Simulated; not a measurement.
Rock-salt YN, treated with PBE-D3(BJ) (PAW).

Settings: plane-wave cutoff 500 eV, 14×14×14 k mesh, Fermi–Dirac smearing 0.05 eV, scalar-relativistic PAW data made under PBE.

Cell (relaxed at this level):

```
YN
1.0
    0.00000     2.43443     2.43443
    2.43443     0.00000     2.43443
    2.43443     2.43443     0.00000
Y N
1 1
Direct
  0.00000   0.00000   0.00000
  0.50000   0.50000   0.50000
```

### Question
Predict the band gap.

### Answer

band gap: 0.17 eV (on the SCF k mesh)

Spin–orbit coupling is not included.

Computed values are for the static lattice.

It cost around 29 core-seconds (rough) of CPU time.
